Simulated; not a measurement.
System: chalcopyrite AgGaSe2. Method: PBE-D4 (PAW).

Numerical settings: plane-wave cutoff 520 eV, 8×8×8 k mesh, Fermi–Dirac smearing 0.01 eV, no spin polarisation, scalar-relativistic PAW data made under PBE.

On both sides of the equilibrium volume: at 24.052 Å³/atom the pressure is 1.23 GPa and the direct gap at Γ 0.386 eV; at 25.033 Å³/atom they are -1.10 GPa and 0.282 eV. The fitted bulk modulus is 58.1 GPa.

Work out the volume deformation potential of this gap and its pressure coefficient, in two ways.

a_V = dE_g/d ln V = (0.282 − 0.386)/ln(25.033/24.052) = -2.60 eV. Since dP = −B d ln V, dE_g/dP = −a_V/B = 45 meV/GPa. Straight from the pressures: (0.386 − 0.282)/(1.23 − (-1.10)) = 45 meV/GPa. At this level and over this range the gap at Γ widens under pressure.

Spin–orbit coupling is not included.

Note: the bulk modulus comes from volumes at which shape and atoms were relaxed.
